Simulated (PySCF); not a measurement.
# C4H6 (1-butyne): levels of theory compared

We compute a comparison of 6 runs (HF/STO-3G, BLYP/cc-pVDZ, CAM-B3LYP/cc-pVDZ, M06-L/cc-pVDZ, wB97M-V/cc-pVDZ, wB97X/cc-pVDZ) of C4H6 (1-butyne). Input form: a Python script.

The results are computed with PySCF 2.14.0.

2 further runs of the same task are left out: 2 set aside as unsound or not needed.

**1. The molecule**

C4H6 has 10 atoms, charge 0, and is taken as a singlet. As SMILES, `C#CCC`. The C4–H8 distance was set to 1.965 Å, away from the relaxed value. At this shape a bond of the SMILES string is far longer than usual.

Bond lengths: C1–C2 1.201 Å, C2–C3 1.453 Å, C3–C4 1.526 Å, C1–H5 1.064 Å, C3–H6 1.095 Å, C3–H7 1.095 Å, C4–H9 1.091 Å, C4–H10 1.091 Å. Some angles: C1–C2–C3 178.8°, C2–C3–C4 112.8°, C2–C1–H5 179.7°, C2–C3–H6 108.8°, C2–C3–H7 108.8°, C4–C3–H6 110.0°, C4–C3–H7 110.0°, C3–C4–H9 110.8°, C3–C4–H10 110.8°, H6–C3–H7 106.2°.

**2. The energy at HF/STO-3G (run 1)**

The input, input.py:

```python
from pyscf import gto, scf

mol = gto.Mole()
mol.atom = '''
C     -1.201024     2.248608    -1.828034
C     -0.548674     1.457768    -1.203174
C      0.215136     0.488718    -0.435084
C     -0.667254    -0.421462     0.414996
H     -1.774034     2.951808    -2.384184
H      0.817836    -0.112312    -1.124014
H      0.924896     1.024358     0.204006
H      0.435830    -1.700320     1.420050
H     -1.253574     0.161808     1.126766
H     -1.361604    -0.983392    -0.211664
'''
mol.verbose = 4
mol.basis = 'sto-3g'
mol.max_memory = 1860
mol.charge = 0
mol.build()

myscf = scf.RHF(mol)
myscf.conv_tol = 1e-10
myscf.kernel()
if not myscf.converged:
    myscf = myscf.newton().run(myscf.mo_coeff, myscf.mo_occ)

e_tot = myscf.e_tot
print('Final energy', e_tot)
```

Started as:

```sh
$ OMP_NUM_THREADS=1 python input.py
```

What it wrote:

```text
PySCF version 2.14.0

[... 66 lines left out ...]
converged SCF energy = -152.803325657488
Final energy -152.80332565748802
```

Run time: 0.5 s. Hardware: 1 thread of Arm Neoverse V2, shared host; peak memory 0.099 GiB.

**3. A single-point energy at BLYP/cc-pVDZ (run 2)**

The input, input.py:

```python
from pyscf import gto, dft

molecule = gto.M(
    atom=[
    ('C', (-1.201024, 2.248608, -1.828034)),
    ('C', (-0.548674, 1.457768, -1.203174)),
    ('C', (0.215136, 0.488718, -0.435084)),
    ('C', (-0.667254, -0.421462, 0.414996)),
    ('H', (-1.774034, 2.951808, -2.384184)),
    ('H', (0.817836, -0.112312, -1.124014)),
    ('H', (0.924896, 1.024358, 0.204006)),
    ('H', (0.435830, -1.700320, 1.420050)),
    ('H', (-1.253574, 0.161808, 1.126766)),
    ('H', (-1.361604, -0.983392, -0.211664)),
],
    max_memory=1860,
    verbose=3,
    basis='cc-pvdz',
)

myscf = dft.RKS(molecule, xc='blyp')
myscf.conv_tol = 1e-10
myscf.grids.level = 5
myscf.kernel()
if not myscf.converged:
    myscf = myscf.newton().run(myscf.mo_coeff, myscf.mo_occ)

e_final = myscf.e_tot
print('E(%s) = %.9f' % ('BLYP', e_final))
```

Started as:

```sh
$ OMP_NUM_THREADS=1 python input.py
```

What it wrote:

```text
converged SCF energy = -155.769142147466
E(BLYP) = -155.769142147
```

It took 18 s on 1 thread of Arm Neoverse V2, shared host; peak memory 0.42 GiB.

**4. The energy at CAM-B3LYP/cc-pVDZ (run 3)**

The input, run.py:

```python
from pyscf import gto, dft

mol = gto.M(
    atom='''
C   -1.201024   2.248608  -1.828034
C   -0.548674   1.457768  -1.203174
C    0.215136   0.488718  -0.435084
C   -0.667254  -0.421462   0.414996
H   -1.774034   2.951808  -2.384184
H    0.817836  -0.112312  -1.124014
H    0.924896   1.024358   0.204006
H    0.435830  -1.700320   1.420050
H   -1.253574   0.161808   1.126766
H   -1.361604  -0.983392  -0.211664
''',
    max_memory=1860,
    verbose=4,
    basis='cc-pvdz',
)

calc0 = dft.RKS(mol, xc='cam-b3lyp')
calc0.conv_tol = 1e-10
calc0.grids.level = 5
calc0.kernel()
if not calc0.converged:
    calc0 = calc0.newton().run(calc0.mo_coeff, calc0.mo_occ)

energy = calc0.e_tot
print('Final energy', energy)
```

Started as:

```sh
$ OMP_NUM_THREADS=1 python run.py
```

What it wrote:

```text
PySCF version 2.14.0

[... 80 lines left out ...]
converged SCF energy = -155.743336742658
Final energy -155.74333674265773
```

Wall time 25 s (1 thread of Arm Neoverse V2, shared host); peak memory 0.43 GiB.

Runs 4 to 5 aren't shown in full; the table further down has their settings and results.

**5. A single-point energy at wB97X/cc-pVDZ (run 6)**

The input, run.py:

```python
from pyscf import gto, dft

mol = gto.M(
    atom='''
C   -1.201024   2.248608  -1.828034
C   -0.548674   1.457768  -1.203174
C    0.215136   0.488718  -0.435084
C   -0.667254  -0.421462   0.414996
H   -1.774034   2.951808  -2.384184
H    0.817836  -0.112312  -1.124014
H    0.924896   1.024358   0.204006
H    0.435830  -1.700320   1.420050
H   -1.253574   0.161808   1.126766
H   -1.361604  -0.983392  -0.211664
''',
    basis='cc-pvdz',
    max_memory=1860,
    verbose=3,
)

mf = dft.RKS(mol, xc='wb97x')
mf.grids.level = 5
mf.conv_tol = 1e-10
mf.kernel()
if not mf.converged:
    mf = mf.newton().run(mf.mo_coeff, mf.mo_occ)

etot = mf.e_tot
print('Final energy', etot)
```

Started as:

```sh
$ OMP_NUM_THREADS=1 python run.py
```

What it wrote:

```text
converged SCF energy = -155.795456485461
Final energy -155.79545648546105
```

Wall time 24 s (1 thread of Arm Neoverse V2, shared host); peak memory 0.43 GiB.

**6. Overview of the runs**

| run | level | integration grid | nlc grid | energy (Eh) | dipole moment (D) | HOMO energy (eV) | LUMO energy (eV) | wall time |
| --- | --- | --- | --- | --- | --- | --- | --- | --- |
| 1 | HF/STO-3G | – | – | -152.803326 | 0.17 | -8.01 | 5.60 | 0.5 s |
| 2 | BLYP/cc-pVDZ | 5 | – | -155.769142 | 0.73 | -6.34 | -2.53 | 18 s |
| 3 | CAM-B3LYP/cc-pVDZ | 5 | – | -155.743337 | 0.65 | -8.96 | -0.54 | 25 s |
| 4 | M06-L/cc-pVDZ | 5 | – | -155.825040 | 0.59 | -6.79 | -2.49 | 39 s |
| 5 | wB97M-V/cc-pVDZ | 5 | 1 | -155.755609 | 0.60 | -9.78 | 0.36 | 92 s |
| 6 | wB97X/cc-pVDZ | 5 | – | -155.795456 | 0.64 | -10.01 | 0.47 | 24 s |

**7. Outcome**

| quantity | value |
| --- | --- |
| run 6: total energy | -155.79546 Eh |
| run 6: dipole moment | 0.64 D |
| run 6: HOMO energy | -10.01 eV |
| run 6: LUMO energy | 0.47 eV |
| run 6: HOMO–LUMO gap | 10.49 eV |

**Reading.** The dipole moment (its size) runs from 0.17 D (HF/STO-3G) to 0.73 D (BLYP/cc-pVDZ). The two ends differ in method and basis. The HOMO–LUMO gap runs from 3.81 eV (BLYP/cc-pVDZ) to 13.61 eV (HF/STO-3G). Totals of different functionals can't be ranked against each other. In run 1 the basis is minimal, so the values are rough. In runs 1, 2, 3, 4, 5, 6 a closed-shell determinant meets a far-stretched bond, which it describes badly. All runs together took 3.3 min, the longest 92 s.
